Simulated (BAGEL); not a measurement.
# C2Si: HF/def2-TZVP (density fitting with qzvpp-jkfit)

What is the vertical singlet–triplet gap of C2Si at HF/def2-TZVP (density fitting with qzvpp-jkfit)? 

The results are computed with BAGEL 1.2.2.

**1. The molecule**

The species is C2Si (3 atoms), meant as a singlet with charge 0. Geometry: relaxed at GFN2-xTB.

Bond lengths: C1–C2 1.259 Å, C2–Si3 1.781 Å. Angles: C1–C2–Si3 180.0°.

**2. A single-point energy at HF/def2-TZVP (density fitting with qzvpp-jkfit)**

File calc.json:

```json
{ "bagel" : [

{
  "title" : "molecule",
  "basis" : "def2-tzvp.json",
  "df_basis" : "qzvpp-jkfit",
  "angstrom" : true,
  "geometry" : [
    { "atom" : "C", "xyz" : [      -1.111830,       0.737510,      -0.522770 ] },
    { "atom" : "C", "xyz" : [      -0.135170,       0.089220,      -0.063600 ] },
    { "atom" : "Si", "xyz" : [       1.247000,      -0.826740,       0.586370 ] }
  ]
},

{
  "title" : "hf"
},

{
  "title" : "print",
  "file" : "orbitals.molden",
  "orbitals" : true
}

]}
```

The basis set def2-TZVP is read from a file made from the Basis Set Exchange's data (not shown).

Launch:

```
$ BAGEL_NUM_THREADS=1 BAGEL calc.json > calc.out
```

Output:

```text
* using 1 threads per process

  ===============================================================
  ===============================================================

  *** Geometry ***

  { "atom" : "C", "xyz" : [     -2.101054,      1.393692,     -0.987892 ] },
  { "atom" : "C", "xyz" : [     -0.255434,      0.168601,     -0.120187 ] },
  { "atom" : "Si", "xyz" : [      2.356488,     -1.562312,      1.108079 ] },

  Number of auxiliary basis functions:      278

  Since a DF basis is specified, we compute 2- and 3-index integrals:
    o Being stored without compression. Storage requirement is 0.022 GB

  Number of basis functions:       99
  Number of electrons      :       26

    * METHOD: MOLECULE                             0.07

  *** RHF ***

  === Nuclear Repulsion ===
    54.7130620633

      * DIIS with orbital gradients will be used.

  === RHF iteration (def2-tzvp.json) ===
      0       -364.31785454          0.02241958           0.02
      1       -364.31867275          0.02580173           0.02
      2       -364.52122283          0.00233903           0.02
      3       -364.52444994          0.00102645           0.02
      4       -364.52490711          0.00034622           0.02
      5       -364.52497239          0.00009659           0.02
      6       -364.52497991          0.00002252           0.02
      7       -364.52498037          0.00000542           0.02
      8       -364.52498041          0.00000194           0.02
      9       -364.52498041          0.00000058           0.02
     10       -364.52498041          0.00000026           0.02
     11       -364.52498041          0.00000005           0.02
     12       -364.52498041          0.00000002           0.02
     13       -364.52498041          0.00000001           0.02
     14       -364.52498041          0.00000000           0.02
    * SCF iteration converged.

    * Permanent dipole moment:
           (   -1.724735,     1.143562,    -0.811003) a.u.

    * METHOD: HF                                   0.34

    * METHOD: PRINT                                0.01

  ===============================================================
```

It took 0.6 s on 1 thread of Intel Xeon 6975P-C (Granite Rapids), shared host.

**3. The triplet**

File input.json:

```json
{ "bagel": [

{
  "title": "molecule",
  "basis": "def2-tzvp.json",
  "df_basis": "qzvpp-jkfit",
  "angstrom": "true",
  "geometry": [
    { "atom": "C", "xyz": [   -1.111830,    0.737510,   -0.522770 ] },
    { "atom": "C", "xyz": [   -0.135170,    0.089220,   -0.063600 ] },
    { "atom": "Si", "xyz": [    1.247000,   -0.826740,    0.586370 ] }
  ]
},
{
  "title": "uhf",
  "nopen": 2
},
{
  "title": "print",
  "file": "orbitals.molden",
  "orbitals": "true"
}

]}
```

The basis set def2-TZVP is read from a file made from the Basis Set Exchange's data (not shown).

Launch:

```
$ BAGEL_NUM_THREADS=1 BAGEL input.json > input.out
```

Output:

```text
* using 1 threads per process

  ===============================================================
  ===============================================================

  *** Geometry ***

  { "atom" : "C", "xyz" : [     -2.101054,      1.393692,     -0.987892 ] },
  { "atom" : "C", "xyz" : [     -0.255434,      0.168601,     -0.120187 ] },
  { "atom" : "Si", "xyz" : [      2.356488,     -1.562312,      1.108079 ] },

  Number of auxiliary basis functions:      278

  Since a DF basis is specified, we compute 2- and 3-index integrals:
    o Being stored without compression. Storage requirement is 0.022 GB

  Number of basis functions:       99
  Number of electrons      :       26

    * METHOD: MOLECULE                             0.09

  *** Open-shell HF ***

  === Nuclear Repulsion ===
    54.7130620633

      * DIIS with orbital gradients will be used.

  === UHF iteration (def2-tzvp.json) ===
      0       -364.18857850          0.04076069           0.05
      1       -364.10008879          0.06056936           0.04
      2       -363.89593870          0.06977616           0.04
      3       -364.41821221          0.01449901           0.04
      4       -364.44287088          0.00681023           0.03
      5       -364.46210612          0.00548658           0.04
      6       -364.47383513          0.00441878           0.04
      7       -364.49113719          0.00125865           0.04
      8       -364.49208913          0.00194279           0.03
      9       -364.49704623          0.00076121           0.04
     10       -364.49876128          0.00049747           0.04
     11       -364.50022852          0.00034099           0.03
     12       -364.50142152          0.00021585           0.03
     13       -364.50171573          0.00008602           0.04
     14       -364.50172658          0.00002929           0.04
     15       -364.50172853          0.00001334           0.03
     16       -364.50172897          0.00000358           0.03
     17       -364.50172919          0.00000183           0.03
     18       -364.50172922          0.00000110           0.04
     19       -364.50172924          0.00000071           0.04
     20       -364.50172924          0.00000019           0.04
     21       -364.50172924          0.00000010           0.03
     22       -364.50172924          0.00000007           0.03
     23       -364.50172924          0.00000005           0.04
     24       -364.50172924          0.00000004           0.04
     25       -364.50172924          0.00000004           0.04
     26       -364.50172924          0.00000003           0.03
     27       -364.50172924          0.00000003           0.03
     28       -364.50172924          0.00000002           0.04
     29       -364.50172924          0.00000001           0.04
     30       -364.50172924          0.00000001           0.04
    * SCF iteration converged.

    * S^2 (UHF) is 2.5788

    * Permanent dipole moment:
           (    0.100693,    -0.066921,     0.047332) a.u.

    * METHOD: UHF                                  1.22

    * METHOD: PRINT                                0.01

  ===============================================================
```

Run time: 1.5 s. Hardware: 1 thread of Intel Xeon 6975P-C (Granite Rapids), shared host.

**4. What came out**

Level: HF/def2-TZVP (density fitting with qzvpp-jkfit).

```
                                        quantity          value
                           singlet: total energy  -364.52498 Eh
                          singlet: dipole moment         5.65 D
                            singlet: HOMO energy      -10.43 eV
                            singlet: LUMO energy       -0.61 eV
                          singlet: HOMO–LUMO gap        9.82 eV
                           triplet: total energy  -364.50173 Eh
                          triplet: dipole moment         0.33 D
                                   triplet: ⟨S²⟩          2.579
vertical energy of the triplet above the singlet       0.633 eV
```

**Reading.** At this shape the triplet lies 0.63 eV (14.6 kcal/mol) above the singlet. ⟨S²⟩ (triplet) is 2.58 where a pure triplet has 2.00: the reference is spin-contaminated.
